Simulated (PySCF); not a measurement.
Compound: 1,3,5-trioxane, C3H6O3.
Bonds: C1–O2, O2–C3, C3–O4, O4–C5, C5–O6, C1–O6. Hydrogens: H7, H8 on C1; H9, H10 on C3; H11, H12 on C5.

Computed, not measured: core-valence-separated Tamm–Dancoff BHandHLYP/aug-pcX-1 (pcseg-1 on H) in PySCF, non-relativistic, gas phase, PBE0-D3(BJ)/def2-SVP geometry. BHandHLYP without relativity tends to put these K edges a few eV too low, so spacings mean more than positions.

Q: List the oxygen K-edge absorption lines.

A: 
| E (eV) | f | core hole on | main final orbital |
| --- | --- | --- | --- |
| 534.34 | 0.0036 | O2/O4/O6 | spread (3 roots, f summed) |
| 534.42 | 0.0405 | O2/O4/O6 | LUMO (3 roots, f summed) |
| 534.95 | 0.0315 | O2/O4/O6 | LUMO+1/LUMO+2 (3 roots, f summed) |
| 535.01 | 0.0097 | O2/O4/O6 | LUMO+3 (3 roots, f summed) |
| 535.36 | 0.0174 | O2/O4/O6 | LUMO+1/LUMO+2 (3 roots, f summed) |

The first line with a tenth or more of the strongest one's intensity is at 534.42 eV (f = 0.041, sum of 3), with the hole on O2/O4/O6 (cyclic ether oxygen). It is also the strongest listed.

Q: Give energies, oscillator strengths and core holes at the C K edge.

A: 
```csv
E (eV),f,core hole on,main final orbital
288.36,0.1023,C1/C3/C5,"LUMO (3 roots, f summed)"
288.84,0.1177,C1/C3/C5,"LUMO+3 (3 roots, f summed)"
288.90,0.1268,C1/C3/C5,"spread (3 roots, f summed)"
289.72,0.0457,C1/C3/C5,"spread (3 roots, f summed)"
290.17,0.0052,C1/C3/C5,"LUMO/LUMO+1/LUMO+2 (3 roots, f summed)"
```

The first line with a tenth or more of the strongest one's intensity is at 288.36 eV (f = 0.102, sum of 3), with the hole on C1/C3/C5 (sp3 carbon bearing two oxygens). The strongest listed is at 288.90 eV (f = 0.127, sum of 3; C1/C3/C5).

Roots within 0.03 eV whose holes lie on the same, on equivalent or on shared atoms are summed into one line, and the highest roots are left out, as the search may have cut off their partners. Final orbitals are the ground state's empty Kohn–Sham orbitals.

The list ends where the root search ended, not at a threshold.

One conformer stands for the species.

Cost: the PySCF run behind this (12 atoms in its input) took 28 s (wall time) on one thread (processor not recorded).
